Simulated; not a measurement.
in.yaml

```yaml
crystal:
  periodic: [false, false, false]
  atoms:
    - {symbol: Ti, position_ang: [0.000000, 0.000000, 0.000000]}
    - {symbol: H, position_ang: [0.000000, 0.000000, 1.428000]}
basis:
  gaussian: {orbitals: STO-3G, point_charges: [{charge: -1.00, position_ang: [3.132, 0.058, 0.815]}]}
magnetization: {spin_polarized: false, initial_magnetization: 3}
hamiltonian: {pseudopotentials: {relativity: scalar}}
correlation: {method: sc_nevpt2, electrons: outside_noble_gas}
```

```sh
$ dft run in.yaml --threads 1 --pin off --events-out ev --progress --plain --max-ram 2393MiB
```

(1) How does this run end?

Answers

(1) Refused. The input was made wrong on purpose (method needs an active space), so the run isn't a sound calculation of what was asked.
```
Error: this correlation method needs an active space: name one as the reference
```

Timing: the CCSD(T)/STO-3G run behind this (2 atoms in its input) lasted 0.03 s of wall time on one thread of Arm Neoverse V2. The host was shared, and the program was a development build.
